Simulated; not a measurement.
in.yaml

```yaml
crystal:
  periodic: [false, false, false]
  atoms:
    - {symbol: F, position_ang: [0.000000, -1.068183, 1.360686]}
    - {symbol: Ge, position_ang: [0.000000, 0.397053, 0.388067]}
    - {symbol: Si, position_ang: [0.000000, -0.304362, -1.924126]}
basis:
  gaussian: {orbitals: cc-pVDZ}
magnetization: {spin_polarized: false, initial_magnetization: 1}
correlation: {method: ccsdt_q, electrons: outside_noble_gas}
```

```sh
$ dft run in.yaml --threads 1 --pin off --events-out ev --progress --plain --max-ram 2393MiB
```

Log:

```
1124 factors; integrals over basis functions are off by at most 1.4e-7 eV
mean field evaluation 1: about -67036.9152 eV, gradient 2.7e1 eV
mean field evaluation 2: about -67036.9403 eV, gradient 2.7e1 eV
mean field evaluation 4: about -67038.6493 eV, gradient 1.6e0 eV
mean field evaluation 8: about -67038.7058 eV, gradient 3.8e-1 eV
mean field evaluation 16: about -67038.7169 eV, gradient 2.2e-6 eV
mean field evaluation 32: about -67039.3066 eV, gradient 7.0e-6 eV
mean field evaluation 64: about -67027.2750 eV, gradient 2.3e1 eV
mean field evaluation 96: about -67038.7118 eV, gradient 3.1e-1 eV
mean field evaluation 128: about -67039.2642 eV, gradient 6.7e-1 eV
mean field evaluation 160: about -67039.2333 eV, gradient 1.1e0 eV
...
cycle  67  -9.88932017 eV  change   -3.9e-7 eV  update   3.4e-6
cycle  68  -9.88931991 eV  change    2.7e-7 eV  update   3.3e-6
cycle  69  -9.88932050 eV  change   -5.9e-7 eV  update   3.1e-6
cycle  70  -9.88932044 eV  change    5.6e-8 eV  update   3.2e-6
cycle  71  -9.88932100 eV  change   -5.6e-7 eV  update   3.0e-6
cycle  72  -9.88932129 eV  change   -2.9e-7 eV  update   2.3e-6
cycle  73  -9.88932212 eV  change   -8.3e-7 eV  update   2.1e-6
cycle  74  -9.88932260 eV  change   -4.8e-7 eV  update   2.2e-6
cycle  75  -9.88932232 eV  change    2.8e-7 eV  update   1.9e-6
cycle  76  -9.88932267 eV  change   -3.5e-7 eV  update   1.8e-6
Error: single precision cannot finish the run: it stalls above its thresholds, at an estimated distance of 1.742e-6 from the root and an estimated energy error of 3.2e-6 eV; in double precision it needs 3.02 GiB of memory by its plan, which may be too low or too high, and 2.33 GiB are given
refused for memory
```

The run gave no result to rely on (out of memory).

Ran on 1 thread of Arm Neoverse V2, shared host: 3.3 min wall, 1.8 GiB peak host memory.
